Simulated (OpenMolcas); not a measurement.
# PH2 (SMILES [PH2]), step by step

We compute a series of 9 runs (ROHF/3-21G, CASSCF(7,6)/3-21G, CASPT2(7,6)/3-21G, CASPT2[IPEA 0](7,6)/3-21G, SC-NEVPT2(7,6)/3-21G, PC-NEVPT2(7,6)/3-21G, MC-PDFT[tPBE](7,6)/3-21G, MRCI(7,6)/3-21G, and more) of PH2. 

The results are computed with OpenMolcas 26.06.

**1. The structure to begin with**

The species is PH2 (3 atoms), meant as a doublet with charge 0. SMILES: `[PH2]`. The P1–H3 distance was set to 2.088 Å, away from the relaxed value. At this shape a bond of the SMILES string is far longer than usual.

Bond lengths: P1–H2 1.392 Å. A long bond or contact: P1–H3 2.088 Å.

**2. The energy at ROHF/3-21G (run 1)**

input.xyz

```xyz
3

P      1.084717    -0.091807     0.591583
H      0.681757     1.238303     0.511323
H     -0.625980    -0.724620    -0.425100
```

step1.input

```
* H2P Hartree-Fock
>>> EXPORT MOLCAS_PRINT=2

&GATEWAY
 BasLib
 $CurrDir
 Coord
 input.xyz
 Basis
 3-21G
 Group
 NoSym

&SEWARD

&SCF
 UHF
 Spin
 2
 PrOrbitals
 1 1

&RASSCF
 FileOrb
 $Project.UnaOrb
 Spin
 2
 Nactel
 1 0 0
 Inactive
 8
 Ras2
 1
 OutOrbitals
 Canonical
 OrbListing
 Nothing
```

The basis set 3-21G is read from a file made from the Basis Set Exchange's data (not shown).

On the command line:

```bash
$ export MOLCAS_MEM=1860
$ pymolcas step1.input > step1.log
```

Standard output:

```text
--- Start Module: gateway ---
[...]
--- Stop Module: gateway /rc=_RC_ALL_IS_WELL_ ---
[...]
      Basis functions           17
[...]
--- Start Module: scf ---
[...]
       Convergence after  32 Iterations
[...]
::    Total SCF energy                               -340.0521101613
[...]
      Total spin, S                                     0.6485076799
[...]
--- Stop Module: scf /rc=_RC_ALL_IS_WELL_ ---
[...]
--- Start Module: rasscf ---
[...]
      Number of active orbitals                  1
[...]
      Spin quantum number                      0.5
[...]
      Active orbitals                            1
[...]
      Number of CSFs                             1
[...]
      Number of root(s) required                 1
[...]
      Convergence after 10 iterations
[...]
      printout of CI-coefficients larger than  0.05 for root  1
      energy=    -340.051140
      conf/sym  1     Coeff  Weight
             1  u   1.00000 1.00000
      Natural orbitals and occupation numbers for root  1
      sym 1:   1.000000
      ************************************************************************************************************************
      *                                                    Final results                                                     *
[...]
::    RASSCF root number  1 Total energy:   -340.05114046
[...]
      Total electronic charge=   17.000000
      Total            charge=   -0.000000
[...]
      Dipole Moment (debye):
      Origin of the operator (angstrom)=    1.0201   -0.0705    0.5581
                   X= -3.2997E-02               Y=  9.3964E-01               Z=  8.2850E-02           Total=  9.4387E-01
      Quadrupole Moment (debye*angstrom):
[...]
--- Stop Module: rasscf /rc=_RC_ALL_IS_WELL_ ---
[...]
```

Wall time 2.9 s (1 thread of Intel Xeon Platinum 8375C at 2.90GHz (Ice Lake), shared host); peak memory 0.37 GiB.

**3. A single-point energy at CASSCF(7,6)/3-21G (run 2)**

input.xyz is that of step 2.

step2.input

```
* H2P CASSCF
&GATEWAY
BasLib=$CurrDir
Coord=input.xyz
Basis=3-21G
Group=NoSym
&SEWARD
&RASSCF
FileOrb=$CurrDir/step1.RasOrb
Spin=2
Nactel=7 0 0
Inactive=5
Ras2=6
OrbListing=Nothing
```

The basis set 3-21G is read from a file made from the Basis Set Exchange's data (not shown).

On the command line:

```bash
$ export MOLCAS_MEM=1860
$ pymolcas step2.input > step2.log
```

Standard output:

```text
--- Start Module: gateway ---
[...]
--- Stop Module: gateway /rc=_RC_ALL_IS_WELL_ ---
--- Start Module: seward ---
[...]
      Basis functions           17
--- Stop Module: seward /rc=_RC_ALL_IS_WELL_ ---
--- Start Module: rasscf ---
[...]
      Number of active orbitals                  6
[...]
      Spin quantum number                      0.5
[...]
      Active orbitals                            6
[...]
      Number of CSFs                           210
[...]
      Number of root(s) required                 1
[...]
      Convergence after 10 iterations
[...]
      printout of CI-coefficients larger than  0.05 for root  1
      energy=    -340.115223
      conf/sym  111111     Coeff  Weight
             1  222u00  -0.94505 0.89312
             5  22udu0  -0.10438 0.01090
             6  22uud0  -0.05999 0.00360
            32  220u20  -0.27082 0.07334
            61  202u02  -0.11064 0.01224
      Natural orbitals and occupation numbers for root  1
      sym 1:   1.995112   1.970744   1.834461   1.000000   0.167745   0.031938
      ************************************************************************************************************************
      *                                                    Final results                                                     *
[...]
::    RASSCF root number  1 Total energy:   -340.11522333
[...]
      Total electronic charge=   17.000000
      Total            charge=   -0.000000
[...]
      Dipole Moment (debye):
      Origin of the operator (angstrom)=    1.0201   -0.0705    0.5581
                   X= -2.4327E-01               Y=  8.9234E-01               Z= -3.8837E-02           Total=  9.2572E-01
      Quadrupole Moment (debye*angstrom):
[...]
--- Stop Module: rasscf /rc=_RC_ALL_IS_WELL_ ---
[...]
```

It took 2.2 s on 1 thread of Intel Xeon Platinum 8375C at 2.90GHz (Ice Lake), shared host; peak memory 0.37 GiB.

Runs 3 to 6 aren't shown in full; the table further down has their settings and results.

**4. The energy at MC-PDFT[tPBE](7,6)/3-21G (run 7)**

input.xyz is that of step 3.

step7.input

```
* H2P MC-PDFT
>>> EXPORT MOLCAS_PRINT=2

&GATEWAY
 BasLib = $CurrDir
 Coord = input.xyz
 Basis = 3-21G
 Group = NoSym

&SEWARD

&RASSCF
 FileOrb = $CurrDir/step2.RasOrb
 Spin = 2
 Nactel = 7 0 0
 Inactive = 5
 Ras2 = 6
 OrbListing = Nothing

&MCPDFT
 KSDFT = T:PBE
```

The basis set 3-21G is read from a file made from the Basis Set Exchange's data (not shown).

On the command line:

```bash
$ export MOLCAS_MEM=1860
$ pymolcas step7.input > step7.log
```

Standard output:

```text
--- Start Module: gateway ---
[...]
--- Stop Module: gateway /rc=_RC_ALL_IS_WELL_ ---
[...]
      Basis functions           17
[...]
--- Start Module: rasscf ---
[...]
      Number of active orbitals                  6
[...]
      Spin quantum number                      0.5
[...]
      Active orbitals                            6
[...]
      Number of CSFs                           210
[...]
      Number of root(s) required                 1
[...]
      Convergence after  4 iterations
[...]
      printout of CI-coefficients larger than  0.05 for root  1
      energy=    -340.115223
      conf/sym  111111     Coeff  Weight
             1  222u00  -0.94505 0.89312
             5  22udu0  -0.10438 0.01089
             6  22uud0  -0.05999 0.00360
            32  220u20  -0.27082 0.07334
            61  202u02  -0.11065 0.01224
      Natural orbitals and occupation numbers for root  1
      sym 1:   1.995112   1.970741   1.834460   1.000000   0.167746   0.031940
      ************************************************************************************************************************
      *                                                    Final results                                                     *
[...]
::    RASSCF root number  1 Total energy:   -340.11522333
[...]
      Total electronic charge=   17.000000
      Total            charge=   -0.000000
[...]
      Dipole Moment (debye):
      Origin of the operator (angstrom)=    1.0201   -0.0705    0.5581
                   X= -2.4338E-01               Y=  8.9239E-01               Z= -3.8891E-02           Total=  9.2580E-01
      Quadrupole Moment (debye*angstrom):
[...]
--- Stop Module: rasscf /rc=_RC_ALL_IS_WELL_ ---
--- Start Module: mcpdft ---
[...]
 ###    WARNING: Deprecation warning: KSDF should be replaced                ###
 ###    with FUNC keyword                                                    ###
 ###############################################################################
[...]
::    MCPDFT root number  1 Total energy:   -340.51503116
--- Stop Module: mcpdft /rc=_RC_ALL_IS_WELL_ ---
[...]
```

Wall time 2.5 s (1 thread of Intel Xeon Platinum 8375C at 2.90GHz (Ice Lake), shared host); peak memory 0.37 GiB.

Run 8 isn't shown in full; the table further down has it.

**5. A single-point energy at MRACPF(7,6)/3-21G (run 9)**

input.xyz is that of step 4.

step9.inp

```
* H2P MR-ACPF
&GATEWAY
BasLib=$CurrDir
Coord=input.xyz
Basis=3-21G
Group=NoSym
&SEWARD
&RASSCF
FileOrb=$CurrDir/step2.RasOrb
Spin=2
Nactel=7 0 0
Inactive=5
Ras2=6
OrbListing=Nothing
&MOTRA
LumOrb
Frozen=5
&GUGA
Electrons=7
Spin=2
Inactive=0
Active=6
CIAll=1
&MRCI
ACPF
```

The basis set 3-21G is read from a file made from the Basis Set Exchange's data (not shown).

On the command line:

```bash
$ export MOLCAS_MEM=1860
$ pymolcas step9.inp > step9.log
```

Standard output:

```text
--- Start Module: gateway ---
[...]
--- Stop Module: gateway /rc=_RC_ALL_IS_WELL_ ---
[...]
      Basis functions           17
[...]
      Number of active orbitals                  6
[...]
      Spin quantum number                      0.5
[...]
      Active orbitals                            6
[...]
      Number of CSFs                           210
[...]
      Number of root(s) required                 1
[...]
      Convergence after  4 iterations
[...]
      printout of CI-coefficients larger than  0.05 for root  1
      energy=    -340.115223
      conf/sym  111111     Coeff  Weight
             1  222u00  -0.94505 0.89312
             5  22udu0  -0.10438 0.01089
             6  22uud0  -0.05999 0.00360
            32  220u20  -0.27082 0.07334
            61  202u02  -0.11065 0.01224
      Natural orbitals and occupation numbers for root  1
      sym 1:   1.995112   1.970741   1.834460   1.000000   0.167746   0.031940
      ************************************************************************************************************************
      *                                                    Final results                                                     *
[...]
::    RASSCF root number  1 Total energy:   -340.11522333
[...]
      Dipole Moment (debye):
      Origin of the operator (angstrom)=    1.0201   -0.0705    0.5581
                   X= -2.4338E-01               Y=  8.9239E-01               Z= -3.8891E-02           Total=  9.2580E-01
      Quadrupole Moment (debye*angstrom):
[...]
      *** WARNING: Default frozen orbitals is overwritten by user input.
      *** Default values:   5
[...]
--- Start Module: guga ---
[...]
--- Stop Module: guga /rc=_RC_ALL_IS_WELL_ ---
--- Start Module: mrci ---
[...]
       USE THE DEFAULT ACPF G-VALUE GFAC=  0.28571428571428570
[...]
    MR ACPF CALCULATION.
[...]
            REFERENCE CI ENERGY:  -340.11522333
[...]
        ACPF CORRELATION ENERGY:    -0.02573580
                    ACPF ENERGY:  -340.14095913
[...]
      Total electronic charge=   17.000000
      Total            charge=    0.000000
[...]
  ACPF State   1     Total energy:   -340.14095913
[...]
--- Stop Module: mrci /rc=_RC_ALL_IS_WELL_ ---
[...]
```

It took 2.4 s on 1 thread of Intel Xeon Platinum 8375C at 2.90GHz (Ice Lake), shared host; peak memory 0.37 GiB.

**6. The series**

```tsv
run	level	active rule	inactive	energy (Eh)	dipole moment (D) of the reference	wall time
1	ROHF/3-21G	–	–	-340.051140	0.94	2.9 s
2	CASSCF(7,6)/3-21G	full valence	5	-340.115223	0.93	2.2 s
3	CASPT2(7,6)/3-21G	full valence	5	-340.135760	0.93	2 s
4	CASPT2[IPEA 0](7,6)/3-21G	full valence	5	-340.136552	0.93	2 s
5	SC-NEVPT2(7,6)/3-21G	full valence	5	-340.134149	0.93	2 s
6	PC-NEVPT2(7,6)/3-21G	full valence	5	-340.134496	0.93	2.1 s
7	MC-PDFT[tPBE](7,6)/3-21G	full valence	5	-340.515031	0.93	2.5 s
8	MRCI(7,6)/3-21G	full valence	5	-340.140686	0.93	2.4 s
9	MRACPF(7,6)/3-21G	full valence	5	-340.140959	0.93	2.4 s
```

**7. Outcome**

| quantity | value |
| --- | --- |
| run 9, MRACPF(7,6)/3-21G: total energy | -340.14096 Eh |
| run 9, MRACPF(7,6)/3-21G: dipole moment (CASSCF density) | 0.93 D |

In words: Below the ROHF energy at the same shape and in the same basis (3-21G): CASSCF(7,6) -64.1 mEh; CASPT2(7,6) -84.6 mEh; CASPT2[IPEA 0](7,6) -85.4 mEh; SC-NEVPT2(7,6) -83.0 mEh; PC-NEVPT2(7,6) -83.4 mEh; MRCI(7,6) -89.5 mEh. Active-space methods hold only the correlation inside their space unless a perturbation or CI step follows. All runs together took 21 s, the longest 2.9 s.
